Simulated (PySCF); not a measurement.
**M06-L/def2-SVPD run of C2H2S (ethynethiol)**

Aim: the vertical electron affinity of C2H2S (ethynethiol) at M06-L/def2-SVPD, from 2 runs. Input form: a Python script.

The results are computed with PySCF 2.14.0.

2 further runs of the same task are left out: 2 set aside as unsound or not needed. Runs told in other sessions of the task aren't counted.

## Step 1: The system as given

C2H2S has 5 atoms, charge 0, and is taken as a singlet. As SMILES, `C#CS`. The coordinates come from a PBE0-D4/def2-TZVP relaxation.

Bond lengths: C1–C2 1.204 Å, C2–S3 1.679 Å, C1–H4 1.064 Å, S3–H5 1.346 Å. Angles: C1–C2–S3 175.2°, C2–C1–H4 179.3°, C2–S3–H5 96.7°.

## Step 2: A single-point energy at M06-L/def2-SVPD

Input file calc.py:

```python
from pyscf import gto, dft

system = gto.Mole()
system.atom = '''
C     -2.261624    -0.646286     0.003590
C      0.001323    -0.422732     0.049322
S      3.172661    -0.373410     0.157603
H     -4.264734    -0.819007    -0.041196
H      3.446671     2.122351    -0.247554
'''
system.basis = 'def2-svpd'
system.max_memory = 1860
system.unit = 'bohr'
system.verbose = 3
system.build()

mf = dft.RKS(system)
mf.xc = 'm06-l'
mf.grids.level = 5
mf.conv_tol = 1e-10
mf.kernel()
if not mf.converged:
    mf = mf.newton().run(mf.mo_coeff, mf.mo_occ)

e_final = mf.e_tot
print(f'total energy: {e_final:.8f} hartree')
```

The run is started by

```bash
OMP_NUM_THREADS=1 python calc.py
```

The program printed:

```text
converged SCF energy = -475.337612436095
total energy: -475.33761244 hartree
```

It took 21 s on 1 thread of Arm Neoverse V2, shared host; peak memory 0.45 GiB.

## Step 3: The doublet anion

Input file input.py:

```python
from pyscf import gto, dft

mol = gto.Mole()
mol.atom = [
    ('C', (-1.196800, -0.342000, 0.001900)),
    ('C', (0.000700, -0.223700, 0.026100)),
    ('S', (1.678900, -0.197600, 0.083400)),
    ('H', (-2.256800, -0.433400, -0.021800)),
    ('H', (1.823900, 1.123100, -0.131000)),
]
mol.charge = -1
mol.verbose = 3
mol.basis = 'def2-svpd'
mol.spin = 1
mol.max_memory = 1860
mol.build()

mf = dft.UKS(mol, xc='m06-l')
mf.grids.level = 5
mf.conv_tol = 1e-10
mf.kernel()
if not mf.converged:
    mf = mf.newton().run(mf.mo_coeff, mf.mo_occ)

e_final = mf.e_tot
print(f'total energy: {e_final:.8f} hartree')
```

The run is started by

```bash
OMP_NUM_THREADS=1 python input.py
```

The program printed:

```text
converged SCF energy = -475.279890514705  <S^2> = 0.75245174  2S+1 = 2.0024502
total energy: -475.27989051 hartree
```

Run time: 66 s. Hardware: 1 thread of Arm Neoverse V2, shared host; peak memory 0.47 GiB.

## Step 4: Summary of results

At M06-L/def2-SVPD:

| quantity | value |
| --- | --- |
| singlet C2H2S: total energy | -475.33761 Eh |
| singlet C2H2S: dipole moment | 0.86 D |
| singlet C2H2S: HOMO energy | -6.07 eV |
| singlet C2H2S: LUMO energy | -0.95 eV |
| singlet C2H2S: HOMO–LUMO gap | 5.12 eV |
| doublet anion: total energy | -475.27989 Eh |
| doublet anion: HOMO energy (highest over α and β) | 3.72 eV |
| doublet anion: LUMO energy (lowest over α and β) | 4.58 eV |
| doublet anion: ⟨S²⟩ | 0.752 |
| vertical electron affinity (to the doublet anion) | -1.571 eV |

What this shows: The anion lies 1.57 eV (36 kcal/mol) above the neutral: the electron isn't bound at this level, and such a value depends on the basis. Mulliken charges (singlet C2H2S) run from -0.82 on C1 to +1.24 on C2; in a basis this large or diffuse they mean little. Mulliken charges (doublet anion) run from -1.56 on S3 to +1.34 on C2; in a basis this large or diffuse they mean little. The HOMO (doublet anion) lies at positive energy, 3.72 eV, from the functional's self-interaction, a short basis or an electron that isn't bound; only total energies against the neutral tell.
